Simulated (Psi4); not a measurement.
**Si2H5Cl (SMILES [SiH3][SiH2]Cl): PBE/6-311+G(d,p) (ints tolerance 1e-12, sweep point 6)**

What is the vertical singlet–triplet gap of Si2H5Cl at PBE/6-311+G** (ints tolerance 1e-12, sweep point 6)? 

Program for the calculation: Psi4 1.11.

4 further runs of the same task are left out: 4 set aside as unsound or not needed. Runs told in other sessions of the task aren't counted.

### Step 1. The molecule

The species is Si2H5Cl (8 atoms), meant as a singlet with charge 0. As SMILES, `[SiH3][SiH2]Cl`. The shape is that of a PBE0-D4/def2-TZVP optimisation.

Bond lengths: Si1–Si2 2.338 Å, Si2–Cl3 2.065 Å, Si1–H4 1.488 Å, Si1–H5 1.486 Å, Si1–H6 1.486 Å, Si2–H7 1.485 Å, Si2–H8 1.485 Å. Some angles: Si1–Si2–Cl3 108.7°, Si1–Si2–H7 111.9°, Si1–Si2–H8 111.8°, Cl3–Si2–H7 107.7°, Cl3–Si2–H8 107.7°, Si2–Si1–H4 109.6°, Si2–Si1–H5 109.6°, Si2–Si1–H6 109.6°, H7–Si2–H8 108.8°, H4–Si1–H5 109.3°.

### Step 2. A single-point energy at PBE/6-311+G(d,p) (ints tolerance 1e-12, sweep point 6)

Contents of input.inp:

```
memory 1600 MB

molecule system {
  0 1
  Si    -0.706500     0.881800    -0.390300
  Si     0.573400    -0.938800     0.325900
  Cl     2.431600    -0.252900     0.908000
  H     -2.053000     0.410100    -0.813000
  H     -0.034300     1.540700    -1.540000
  H     -0.854500     1.855700     0.722100
  H     -0.041800    -1.622800     1.491400
  H      0.777200    -1.930900    -0.759900
  symmetry c1
}

set basis 6-311+G**
set reference rks
set puream true
set scf_type direct
set dft_radial_points 99
set dft_spherical_points 590
set ints_tolerance 1e-12
set maxiter 60

energy('pbe')
```

On the command line:

```console
$ psi4 -n 1 input.inp input.out
```

input.out:

```text
[...]
  Running in c1 symmetry.
[...]
  Nuclear repulsion =  191.508261788930213
[...]
  Multiplicity = 1
[...]
  Nalpha       = 25
  Nbeta        = 25
[...]
    Number of basis functions: 120
[...]
   @DF-RKS iter   1: -1041.61364625684860   -2.08543e-01   4.82928e-03 DIIS/ADIIS
[...]
   @RKS iter  10: -1041.74854441485468   -9.01036e-09   2.07171e-07 DIIS
[...]
    Orbital Energies [Eh]
    ---------------------
    Doubly Occupied:
       1A   -100.687859     2A    -65.429444     3A    -65.396675
       4A     -9.182028     5A     -7.006312     6A     -6.998595
       7A     -6.998569     8A     -5.086669     9A     -5.057461
      10A     -3.499591    11A     -3.495356    12A     -3.495192
      13A     -3.467702    14A     -3.467169    15A     -3.467024
      16A     -0.759952    17A     -0.524629    18A     -0.467946
      19A     -0.360838    20A     -0.351809    21A     -0.325805
      22A     -0.319696    23A     -0.316310    24A     -0.280544
      25A     -0.261132
[...]
  @RKS Final Energy: -1041.74854441485468
   => Energetics <=
    Nuclear Repulsion Energy =            191.5082617889302128
    One-Electron Energy =               -1822.5299637187663393
    Two-Electron Energy =                 660.6942080909366268
    DFT Exchange-Correlation Energy =     -71.4210505759551921
    Empirical Dispersion Energy =           0.0000000000000000
    VV10 Nonlocal Energy =                  0.0000000000000000
    Total Energy =                      -1041.7485444148546776
[...]
 Multipole Moments:
 ------------------------------------------------------------------------------------
     Multipole            Electronic (a.u.)      Nuclear  (a.u.)        Total (a.u.)
 ------------------------------------------------------------------------------------
 L = 1.  Multiply by 2.5417464519 to convert [e a0] to [Debye]
 Dipole X            :          6.8360655           -7.4416977           -0.6056323
 Dipole Y            :         -0.9879864            0.8721677           -0.1158187
 Dipole Z            :          2.6264929           -2.8305720           -0.2040792
 Magnitude           :                                                    0.6495019
[...]
```

It took 14 s on 1 thread of Intel Xeon 6975P-C (Granite Rapids), shared host; peak memory 1.4 GiB.

### Step 3. The triplet, same level

Contents of clh5si2.in:

```
memory 1.6 GB

molecule m {
  0 3
  Si    -0.706500     0.881800    -0.390300
  Si     0.573400    -0.938800     0.325900
  Cl     2.431600    -0.252900     0.908000
  H     -2.053000     0.410100    -0.813000
  H     -0.034300     1.540700    -1.540000
  H     -0.854500     1.855700     0.722100
  H     -0.041800    -1.622800     1.491400
  H      0.777200    -1.930900    -0.759900
  units angstrom
  symmetry c1
}

set {
  reference uks
  puream true
  scf_type direct
  dft_radial_points 99
  dft_spherical_points 590
  ints_tolerance 1e-12
  maxiter 100
}

E, wfn = energy("pbe/6-311+G**", return_wfn=True)
```

On the command line:

```console
$ psi4 -i clh5si2.in -o clh5si2.out -n 1
```

clh5si2.out:

```text
[...]
  Running in c1 symmetry.
[...]
  Nuclear repulsion =  191.508261788930213
[...]
  Multiplicity = 3
[...]
  Nalpha       = 26
  Nbeta        = 24
[...]
    Number of basis functions: 120
[...]
   @DF-UKS iter   1: -1041.30642536277674    9.86782e-02   5.34314e-03 ADIIS/DIIS
[...]
   @UKS iter  13: -1041.55243553610035   -1.61374e-08   5.64136e-07 DIIS
[...]
   @S^2 Observed:                2.002003653E+00
[...]
    Orbital Energies [Eh]
    ---------------------
    Alpha Occupied:
       1A   -100.711856     2A    -65.435969     3A    -65.434612
       4A     -9.206462     5A     -7.029756     6A     -7.027239
       7A     -7.021417     8A     -5.093450     9A     -5.091533
      10A     -3.508197    11A     -3.505053    12A     -3.501934
      13A     -3.501742    14A     -3.501095    15A     -3.499123
      16A     -0.785488    17A     -0.553319    18A     -0.484532
      19A     -0.378389    20A     -0.365496    21A     -0.354413
      22A     -0.338211    23A     -0.338000    24A     -0.299487
      25A     -0.296841    26A     -0.078898
    Alpha Virtual:
[...]
  @UKS Final Energy: -1041.55243553610035
   => Energetics <=
    Nuclear Repulsion Energy =            191.5082617889302128
    One-Electron Energy =               -1821.4515239570037011
    Two-Electron Energy =                 659.7548931999938304
    DFT Exchange-Correlation Energy =     -71.3640665680207178
    Empirical Dispersion Energy =           0.0000000000000000
    VV10 Nonlocal Energy =                  0.0000000000000000
    Total Energy =                      -1041.5524355361003472
  UHF NO Occupations:
  HONO-2 :   24  A 1.9995682
  HONO-1 :   25  A 1.0000000
[...]
 Multipole Moments:
 ------------------------------------------------------------------------------------
     Multipole            Electronic (a.u.)      Nuclear  (a.u.)        Total (a.u.)
 ------------------------------------------------------------------------------------
 L = 1.  Multiply by 2.5417464519 to convert [e a0] to [Debye]
 Dipole X            :          7.0332222           -7.4416977           -0.4084755
 Dipole Y            :         -0.5096392            0.8721677            0.3625285
 Dipole Z            :          2.6326069           -2.8305720           -0.1979651
 Magnitude           :                                                    0.5809211
[...]
```

Run time: 22 s. Hardware: 1 thread of Intel Xeon 6975P-C (Granite Rapids), shared host; peak memory 1.4 GiB.

### Step 4. Outcome

Level: PBE/6-311+G** (ints tolerance 1e-12, sweep point 6).

```
                                        quantity           value
                           singlet: total energy  -1041.74854 Eh
                          singlet: dipole moment          1.65 D
                            singlet: HOMO energy        -7.11 eV
                            singlet: LUMO energy        -1.52 eV
                          singlet: HOMO–LUMO gap         5.58 eV
                           triplet: total energy  -1041.55244 Eh
                          triplet: dipole moment          1.48 D
     triplet: HOMO energy (highest over α and β)        -2.15 eV
                                   triplet: ⟨S²⟩           2.002
vertical energy of the triplet above the singlet        5.336 eV
```

What this shows: At this shape the triplet lies 5.34 eV (515 kJ/mol) above the singlet.
